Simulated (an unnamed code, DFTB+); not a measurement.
# Loss of NH3: C3H7N → C3H4 + NH3

Species: C3H7N (allylamine) `C=CCN`, singlet; C3H4 (allene) `C=C=C`, singlet; NH3 (ammonia) `N`, singlet. 

Shapes, held fixed at every level: PBE0-D4/def2-TZVP. Flexible molecules stand in one conformer, not always the lowest. Programs: unnamed code, DFTB+ 25.1. The zero-point and thermal change to 298 K, harmonic and unscaled (PBE0-D4/def2-TZVP), is -15.0 kJ/mol.

(1) Estimate ΔH(298 K) of this reaction.

## Answers

(1) The highest level, CCSD(T)/CBS estimate, gives ΔH(298 K) = +82.2 kJ/mol; the levels span +71.8 to +99.2. The column of differences is taken from that level and isn't an error. No measured value is set beside it here. The CBS estimate extrapolates MP2 from def2-TZVPP and def2-QZVPP and adds CCSD(T) − MP2 in the triple-zeta set, cores frozen.

| level | kind | ΔH(298 K) (kJ/mol) | less CCSD(T)/CBS estimate |
| --- | --- | --- | --- |
| DFTB2 | semi-empirical | +99.2 | +17.0 |
| HF/def2-TZVPP | Hartree–Fock | +71.8 | -10.4 |
| r2SCAN-D4/def2-TZVPP | meta-GGA | +76.1 | -6.1 |
| PBE0-D4/def2-TZVPP | global hybrid | +89.9 | +7.7 |
| CCSD/def2-SVP | coupled cluster or CI | +99.1 | +16.9 |
| CCSD(T)/def2-TZVPP | coupled cluster or CI | +82.2 | 0.0 |
| CCSD/def2-TZVPP | coupled cluster or CI | +82.9 | +0.7 |
| CCSD(T)/CBS estimate | coupled cluster or CI | +82.2 | 0.0 |
